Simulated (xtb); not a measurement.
xtb input (GFN1-xTB):

```bash
xtb mol.xyz --gfn 1 --opt tight --chrg 0 --uhf 0
```
mol.xyz:
```
8

C     -0.00019564     0.15550613     0.00202606
O      0.17957592     1.34436533     0.02150869
O     -1.24075127    -0.39145260    -0.00806867
H     -1.87281039     0.34435362     0.00369323
C      1.06723178    -0.89990501    -0.01278463
H      2.04521103    -0.42828240    -0.01861809
H      0.96507153    -1.53966993     0.86487500
H      0.94971371    -1.53330981    -0.89291883
```

End of the output:

```
Topologies differ in total number of bonds
Writing topology from bond orders to xtbtopo.mol

 dipole moment from electron density (au)
     X       Y       Z
  -0.3299  -0.7771  -0.0098  total (Debye):    2.146

           -------------------------------------------------
          |                Geometry Summary                 |
           -------------------------------------------------

      molecular mass/u    :       60.0520446
   center of mass at/Å    :       -0.0302298       0.0518306       0.0009326
  moments of inertia/u·Å² :        0.4393173E+02   0.5316253E+02   0.9395295E+02
rotational constants/cm⁻¹ :        0.3837234E+00   0.3170961E+00   0.1794263E+00

 * 6 selected distances

     #   Z          #   Z                                           value/Å
     1   6 C        2   8 O                                       1.1991445
     1   6 C        3   8 O                                       1.3387122 (max)
     3   8 O        4   1 H                                       0.9710490 (min)
     5   6 C        6   1 H                                       1.0868203
     5   6 C        7   1 H                                       1.0889000
     5   6 C        8   1 H                                       1.0888263

 * 3 distinct bonds (by element types)

   Z      Z             #   av. dist./Å        max./Å        min./Å
   1 H    6 C           3     1.0881822     1.0889000     1.0868203
   1 H    8 O           1     0.9710490     0.9710490     0.9710490
   6 C    8 O           2     1.2689283     1.3387122     1.1991445

optimized geometry written to: xtbopt.xyz

           -------------------------------------------------
          | TOTAL ENERGY              -15.800702606622 Eh   |
          | GRADIENT NORM               0.000399467658 Eh/α |
          | HOMO-LUMO GAP               5.825755617874 eV   |
           -------------------------------------------------

------------------------------------------------------------------------
------------------------------------------------------------------------
 total:
 SCF:
 ANC optimizer:
```
